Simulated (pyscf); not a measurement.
This saddle point was located with ωB97X-D3(BJ)/def2-SVP in PySCF.

```
Si
O 1 1.6771
H 2 0.9620 1 119.11
H 1 1.4981 2 111.34 3 60.96
H 1 1.4981 4 109.10 2 123.29
H 1 1.7361 4 116.72 5 135.00
Si 6 1.7696 1 142.04 4 114.14
H 7 1.4910 6 107.01 1 59.21
H 7 1.4910 8 110.74 6 116.25
H 7 1.4957 8 109.89 9 121.59
```
Charge 0, spin multiplicity 2.

Surface: doublet, charge 0. Lowest wavenumbers (cm⁻¹): 1361i, 80, 88, 136, 187.

Question: Which two sides does it connect, and which bonds change?

Answer: `[OH][SiH2]` [doublet] + `[SiH4]` ⇌ `[OH][SiH3]` + `[SiH3]` [doublet], a hydrogen abstraction read from left to right: H–Si broken and H–Si formed. At CCSD(T)/def2-TZVPP + ΔMP2(QZVPP) it lies +11.3 kcal/mol from the left side and +12.5 kcal/mol from the right (each side as separated species at their lowest minima found). One saddle was located; it need not be the lowest between these sides. The angle at the transferred H is 142°. The CCSD(T) − MP2 part came from the unnamed code, without density fitting, on the same reference.
